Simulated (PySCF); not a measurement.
Consider 1,2-dichloropropane, `C[C@@H](Cl)CCl` (C3H6Cl2). Numbering: `[CH3:1][C@@H:2]([Cl:3])[CH2:4][Cl:5]`

Level of theory: ωB97X-D3(BJ)/ma-def2-TZVP single points in PySCF, grid level 2; every species was optimised with PBE0-D3(BJ)/ma-def2-SVP. ωB97X-D3(BJ) is ωB97X-V with D3(BJ) in place of VV10. Thermal corrections: PBE0-D3(BJ)/ma-def2-SVP frequencies, unscaled, ideal gas at 298.15 K and 1 bar, quasi-RRHO entropy.

Task: What are the vertical and the adiabatic ionisation energy for forming the radical cation?

Result: 11.20 eV vertical and 10.73 eV adiabatic, the latter with zero-point energy.

Task: Where does the unpaired spin of the relaxed radical cation sit?

Result: Cl3 (chlorine) 0.31, Cl5 (chlorine) 0.30, C4 (methylene carbon) 0.16, C2 (methine carbon) 0.15 (intrinsic atomic orbital populations).

Task: What oxidation potential follows in dichloromethane (IEF-PCM), given that Fc+/Fc comes at 4.70 V absolute with this functional and basis?

Result: In the gas phase ΔG of oxidation is 10.710 eV, and solvation is -13.2 kJ/mol for the parent and -216.5 kJ/mol for the product, so the absolute potential is 8.60 V, or 3.90 V against Fc+/Fc. Fc+/Fc in dichloromethane, 4.70 V, is ωB97X-D3(BJ)/ma-def2-TZVP on PBE0-D3(BJ)/def2-SVP structures with GFN2-xTB thermal terms. Benchmark calculations put it near 5.0 V in acetonitrile and DMSO, so it is about 0.3 V low, and the value against it can read up to that much too high. The solvent is electrostatics only, on gas-phase structures; the absolute scale refers to an electron at rest in vacuum.

Task: How far is −ε(HOMO) from the vertical value by ΔSCF?

Result: −ε(HOMO) = 11.11 eV, which is 0.09 eV below the ΔSCF value.

Note: spin-orbit coupling is left out of the energies, which matters for open shells on the heavier atoms.

Time and hardware: the PySCF run behind this (11 atoms in its input) took 23 min on one thread of Arm Neoverse V1, with a peak memory of 1.4 GiB. The host was shared with other jobs, which can slow a run.
